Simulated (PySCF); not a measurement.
Gas-phase reaction: 3 CHF₂ + C₃H₇ (n-propyl) ⇌ 2 CHF₃ + C₄H₈ (isobutene)

Energies from PySCF, thermal terms from the rigid-rotor harmonic-oscillator model, ideal gas at 1 bar. † marks an energy on the PBE0/def2-TZVP geometry and frequencies; other levels use their own. CCSD(T) freezes the core. 6-31G* has spherical d functions here. Open shells (unrestricted): CHF₂ (multiplicity 2), C₃H₇ (n-propyl) (multiplicity 2); the rest are closed-shell singlets. B3LYP is the form with VWN-RPA correlation. No R ln 2 is added for the mirror-image form of C₃H₇ (n-propyl). CHF₂: computed as isolated molecules; such fragments, hydroxides, amides, oligomers or adducts are transient or little studied in the gas. CCSD(T) isn't extrapolated to the basis-set limit. The harmonic model lacks anharmonicity and excited electronic states, which grow with temperature; levels with a mode under 35 cm⁻¹ are left out. Internal rotation in C₃H₇ (n-propyl), C₄H₈ (isobutene) is treated as a harmonic vibration of one conformer, which makes the entropy rough.

ΔH° and ΔS° at 298 K: B3LYP/6-31G* -740 kJ, -246 J/K; B3LYP/def2-TZVP† -713 kJ, -247 J/K; CCSD(T)/def2-SVP† -774 kJ, -247 J/K.

**Question.** With the heat capacities included, give log10 K (1 bar) at 500, 600, 800, 1000, 1800 K from B3LYP/6-31G*, B3LYP/def2-TZVP†, CCSD(T)/def2-SVP†.

**Answer.** 
```json
[
 {"T (K)": "500", "B3LYP/6-31G*": "64.4", "B3LYP/def2-TZVP†": "61.5", "CCSD(T)/def2-SVP†": "67.9"},
 {"T (K)": "600", "B3LYP/6-31G*": "51.5", "B3LYP/def2-TZVP†": "49.1", "CCSD(T)/def2-SVP†": "54.4"},
 {"T (K)": "800", "B3LYP/6-31G*": "35.4", "B3LYP/def2-TZVP†": "33.5", "CCSD(T)/def2-SVP†": "37.5"},
 {"T (K)": "1000", "B3LYP/6-31G*": "25.7", "B3LYP/def2-TZVP†": "24.2", "CCSD(T)/def2-SVP†": "27.4"},
 {"T (K)": "1800", "B3LYP/6-31G*": "8.6", "B3LYP/def2-TZVP†": "7.8", "CCSD(T)/def2-SVP†": "9.5"}
]
```
